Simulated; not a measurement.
Born–Oppenheimer molecular dynamics of ClH5Si (7 atoms, charge 0, multiplicity 1). It starts at the highest image of a converged band. Of that band: A vibrational analysis at the climbing image gives 2 clearly imaginary modes (956i, 140i cm⁻¹): a point of higher order. A lower path may pass nearby, or the ends, which weren't checked, may share the extra mode.

Theory: RKS revPBE-D4/def2-SVP.

```json
{
 "ensemble": "NVE (velocity Verlet)",
 "time step": "0.5 fs",
 "steps asked": "200",
 "starting velocities drawn for": "100 K",
 "seed": "9806"
}
```

First frame:

```xyz
7
Properties=species:S:1:pos:R:3
Si -0.199 0.000 -0.075
Cl -0.037 0.000 2.524
H 1.296 0.000 0.075
H -0.571 1.260 -0.806
H -0.571 -1.260 -0.806
H -1.750 0.000 0.647
H -1.273 0.000 1.524
```

(1) How far do the bonds stretch over the last three quarters of this one trajectory? (Pairs bonded in most of those frames.)

Results:

(1) 
| bond | mean (Å) | spread (Å) | shortest | longest |
| --- | --- | --- | --- | --- |
| Si1–Cl2 | 2.256 | 0.261 | 1.82 | 2.57 |
| Si1–H3 | 1.506 | 0.012 | 1.48 | 1.53 |
| Si1–H4 | 1.503 | 0.017 | 1.48 | 1.53 |
| Si1–H5 | 1.502 | 0.004 | 1.50 | 1.51 |
| H6–H7 | 0.767 | 0.019 | 0.74 | 0.80 |

Mean temperature of the second half: 2118 K. The conserved energy stayed within 0.13 meV per atom of its start (net change 0.03 meV per atom), so the integration is sound. The kinetic energy rose, since the run started high on the potential surface and went downhill. It ends in pieces (ClH3Si + H2), so much of that is their flight and rotation, not heat. A run of 0.1 ps of so small a system gives no equilibrium averages. The orbitals stay closed-shell, which can raise the energy where a bond breaks towards radicals; this wasn't checked here.

The run took 3.7 min on 1 thread of Arm Neoverse V1 (shared host), peak memory 0.086 GiB.
